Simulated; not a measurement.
Reaction: C2H6O (ethanol, SMILES OCC) → C2H5O (SMILES C[CH]O, doublet) + H (doublet) (the C-H bond breaks)
Each species at its own B3LYP-D3(BJ)/def2-TZVP minimum, one conformer.

Total energies in hartree. Radicals and triplets start from unrestricted determinants; spin-orbit coupling is neglected. Correlated methods leave the cores frozen. No relativity. Where a partner has so few electrons that a lower coupled-cluster level is exact, that level stands in.

| species | HF/cc-pVTZ | CCSD(T)/cc-pVTZ | HF/cc-pVQZ | CCSD(T)/cc-pVQZ | CCSD(T)/cc-pVDZ | CCSDT(Q)/cc-pVDZ |
|---|---|---|---|---|---|---|
| 1: C2H6O (ethanol, SMILES CCO) | -154.14243 | -154.79527 | -154.15422 | -154.84492 | -154.62297 | -154.62460 |
| 2: C2H5O (SMILES C[CH]O, doublet) | -153.51811 | -154.13429 | -153.52989 | -154.18269 | -153.96836 | -153.97012 |
| 3: H (doublet) | -0.49981 | -0.49981 | -0.49995 | -0.49995 | -0.49928 | -0.49928 |

Question: Work out the bond dissociation energy (0 K, harmonic B3LYP-D3(BJ) zero-point energies) in kcal/mol: take Hartree-Fock from cc-pVQZ, extrapolate the CCSD(T) correlation energy as X^-3 (X = 3, 4), and add CCSDT(Q) - CCSD(T) in cc-pVDZ. The further terms named in the bracket sum to -0.01392 hartree. 1 hartree = 627.51 kcal/mol.

Answer: 
Species 1: correlation (64·(-0.69070) - 27·(-0.65284))/37 = -0.71833; step -0.00163; E1 = -154.15422 + (-0.71833) + (-0.00163) = -154.87418
Species 2: correlation (64·(-0.65280) - 27·(-0.61618))/37 = -0.67952; step -0.00176; E2 = -153.52989 + (-0.67952) + (-0.00176) = -154.21117
Species 3: correlation (64·(0.00000) - 27·(0.00000))/37 = 0.00000; step +0.00000; E3 = -0.49995 + (0.00000) + (+0.00000) = -0.49995
-1·E1 +1·E2 +1·E3 -0.01392 = 0.14914 hartree = 93.6 kcal/mol.
